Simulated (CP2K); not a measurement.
**AM1 run of C3H8S (2-propanethiol)**

Aim: the vertical electron affinity of C3H8S (2-propanethiol) at AM1, from 2 runs. 

The results are computed with CP2K 2026.2.

3 further runs of the same task are left out: 1 that didn't finish, 2 set aside as unsound or not needed.

## 1. The molecule

C3H8S has 12 atoms, charge 0, and is taken as a singlet. SMILES: `CC(C)S`. The shape is that of a PBE0-D4/def2-TZVP optimisation. This is one conformer, not always the lowest.

Bond lengths: C1–C2 1.518 Å, C2–C3 1.518 Å, C2–S4 1.822 Å, C1–H5 1.090 Å, C1–H6 1.094 Å, C1–H7 1.094 Å, C2–H8 1.095 Å, C3–H9 1.095 Å, C3–H10 1.094 Å, C3–H11 1.090 Å, S4–H12 1.344 Å. Some angles: C1–C2–C3 112.3°, C1–C2–S4 111.9°, C3–C2–S4 111.9°, C1–C2–H8 109.0°, C3–C2–H8 109.0°, S4–C2–H8 102.2°, C2–C1–H5 111.4°, C2–C1–H6 110.6°, C2–C1–H7 110.4°, C2–C3–H9 110.4°.

## 2. A single-point energy at AM1

Contents of molecule.xyz:

```xyz
12

C     -0.718200     0.903300    -0.645500
C      0.229200    -0.261600    -0.424100
C      0.999400    -0.139100     0.877800
S     -0.623700    -1.866000    -0.560300
H     -1.246200     0.810700    -1.595000
H     -1.464100     0.948900     0.153100
H     -0.167900     1.849300    -0.642300
H      0.939900    -0.306500    -1.256300
H      1.569200     0.795200     0.898300
H      0.314200    -0.130300     1.730200
H      1.691000    -0.971700     1.009800
H     -1.445700    -1.687500     0.488200
```

Contents of calc.inp:

```
&GLOBAL
 PROJECT calc
 RUN_TYPE ENERGY
 PRINT_LEVEL MEDIUM
&END

&FORCE_EVAL
 METHOD Quickstep
 &DFT
  CHARGE 0
  MULTIPLICITY 1
  &QS
   METHOD AM1
   EPS_DEFAULT 1.0E-10
   &SE
    &COULOMB
     CUTOFF [angstrom] 50
     RC_RANGE [angstrom] 0
    &END
    &EXCHANGE
     CUTOFF [angstrom] 50
     RC_RANGE [angstrom] 0
    &END
   &END
  &END
  &POISSON
   PERIODIC NONE
   POISSON_SOLVER ANALYTIC
  &END
  &SCF
   SCF_GUESS ATOMIC
   EPS_SCF 1.0E-06
   MAX_SCF 150
   ADDED_MOS 8
   &DIAGONALIZATION
    ALGORITHM STANDARD
   &END
   &MIXING
    METHOD DIRECT_P_MIXING
    ALPHA 0.4
   &END
  &END
  &PRINT
   &MOMENTS
    PERIODIC F
    REFERENCE COM
    MAX_MOMENT 1
   &END
   &MO ON
    ENERGIES T
    OCCUPATION_NUMBERS T
    NDIGITS 6
    &EACH
     QS_SCF 0
    &END
    ADD_LAST NUMERIC
   &END
   &HIRSHFELD OFF
   &END
  &END
 &END
 &SUBSYS
  &CELL
   ABC [angstrom] 11.2 11.7 11.3
   PERIODIC NONE
  &END
  &TOPOLOGY
   COORD_FILE_NAME molecule.xyz
   COORD_FILE_FORMAT XYZ
   &CENTER_COORDINATES
   &END
  &END
 &END
&END
```

The run is started by

```sh
$ OMP_NUM_THREADS=1 cp2k.psmp -i calc.inp > calc.out 2>&1
```

Log:

```text
CP2K| version string:                                       CP2K version 2026.2
[...]
 GLOBAL| Method name                                                        CP2K
[...]
 GLOBAL| Run type                                                         ENERGY
[...]
                             - Atoms:                                         12
[...]
                             - Spherical basis functions:                     24
[...]
 Number of electrons:                                                         26
[...]
     1 P_Mix/Diag. 0.40E+00    0.0     0.74562385       -18.4964540890 -1.85E+01
[...]
    15 DIIS/Diag.  0.28E-06    0.0     0.00000070       -25.3245803396 -2.96E-11
  *** SCF run converged in    15 steps ***
  Core-core repulsion energy [eV]:                           1737.23317308932747
  Core Hamiltonian energy [eV]:                             -1055.68704524820032
  Two-electron integral energy [eV]:                        -2741.32600893753079
  Electronic energy [eV]:                                   -2426.35004971696571
  Total energy [eV]:                                         -689.11687662763825
  Atomic reference energy [eV]:                               688.53669189295795
  Heat of formation [kcal/mol]:                               -13.37937888547918
[...]
 SE_DIPOLE| Moment [Debye]         -0.11059962      -1.74091893      -1.06611308
 SE_DIPOLE| Derivative [a.u.]       0.00000000       0.00000000       0.00000000
 ENERGY| Total FORCE_EVAL ( QS ) energy [hartree]            -25.324580339621455
[...]
```

It took 0.91 s on 1 thread of Intel Xeon 6975P-C (Granite Rapids), shared host; peak memory 0.19 GiB.

## 3. The doublet anion, same level

molecule.xyz is that of step 2.

Contents of qs.inp:

```
&global
  project qs
  run_type ENERGY
  print_level MEDIUM
&end global

&force_eval
  method QUICKSTEP
  &dft
    charge -1
    multiplicity 2
    uks T
    &qs
      method AM1
      eps_default 1.0E-10
      &se
        &coulomb
          cutoff [angstrom] 50
          rc_range [angstrom] 0
        &end coulomb
        &exchange
          cutoff [angstrom] 50
          rc_range [angstrom] 0
        &end exchange
      &end se
    &end qs
    &poisson
      periodic NONE
      poisson_solver ANALYTIC
    &end poisson
    &scf
      scf_guess ATOMIC
      eps_scf 1.0E-06
      max_scf 100
      added_mos 2
      &diagonalization
        algorithm STANDARD
      &end diagonalization
      &mixing
        method DIRECT_P_MIXING
        alpha 0.4
      &end mixing
    &end scf
    &print
      &moments
        periodic F
        reference COM
        max_moment 1
      &end moments
      &mo ON
        energies T
        occupation_numbers T
        ndigits 6
        &each
          qs_scf 0
        &end each
        add_last NUMERIC
      &end mo
      &hirshfeld OFF
      &end hirshfeld
    &end print
  &end dft
  &subsys
    &cell
      abc [angstrom] 11.2 11.7 11.3
      periodic NONE
    &end cell
    &topology
      coord_file_name molecule.xyz
      coord_file_format XYZ
      &center_coordinates
      &end center_coordinates
    &end topology
  &end subsys
&end force_eval
```

The run is started by

```sh
$ OMP_NUM_THREADS=1 cp2k.psmp -i qs.inp -o qs.out
```

Log:

```text
CP2K| version string:                                       CP2K version 2026.2
[...]
 GLOBAL| Method name                                                        CP2K
[...]
 GLOBAL| Run type                                                         ENERGY
[...]
                             - Atoms:                                         12
[...]
                             - Spherical basis functions:                     24
[...]
 Number of electrons:                                                         14
[...]
     1 P_Mix/Diag. 0.40E+00    0.0     0.37341306       -18.6675843427 -1.87E+01
[...]
    25 DIIS/Diag.  0.12E-06    0.0     0.00000077       -25.3111482545 -2.44E-11
  *** SCF run converged in    25 steps ***
  Core-core repulsion energy [eV]:                           1737.23317308932747
  Core Hamiltonian energy [eV]:                             -1081.61170581018314
  Two-electron integral energy [eV]:                        -2688.74567656303543
  Electronic energy [eV]:                                   -2425.98454409170063
  Total energy [eV]:                                         -688.75137100237316
  Atomic reference energy [eV]:                               688.53669189295795
  Heat of formation [kcal/mol]:                                -4.95061826341685
[...]
 SE_DIPOLE| Moment [Debye]         -0.31599303      -2.67752412      -1.47543637
 SE_DIPOLE| Derivative [a.u.]       0.00000000       0.00000000       0.00000000
 ENERGY| Total FORCE_EVAL ( QS ) energy [hartree]            -25.311148254462104
[...]
```

It took 1.1 s on 1 thread of Intel Xeon 6975P-C (Granite Rapids), shared host; peak memory 0.19 GiB.

## 4. Summary of results

Level: AM1.

| quantity | value |
| --- | --- |
| singlet C3H8S: total energy | -25.32458 Eh |
| singlet C3H8S: dipole moment | 2.04 D |
| singlet C3H8S: HOMO energy | -8.98 eV |
| singlet C3H8S: LUMO energy | 0.86 eV |
| singlet C3H8S: HOMO–LUMO gap | 9.84 eV |
| singlet C3H8S: heat of formation | -13.4 kcal/mol |
| doublet anion: total energy | -25.31115 Eh |
| doublet anion: HOMO energy (highest over α and β) | -0.12 eV |
| doublet anion: LUMO energy (lowest over α and β) | 7.91 eV |
| doublet anion: heat of formation | -5.0 kcal/mol |
| vertical electron affinity (to the doublet anion) | -0.366 eV |

**Reading.** The anion lies 0.37 eV (35.3 kJ/mol) above the neutral: the electron isn't bound at this level.
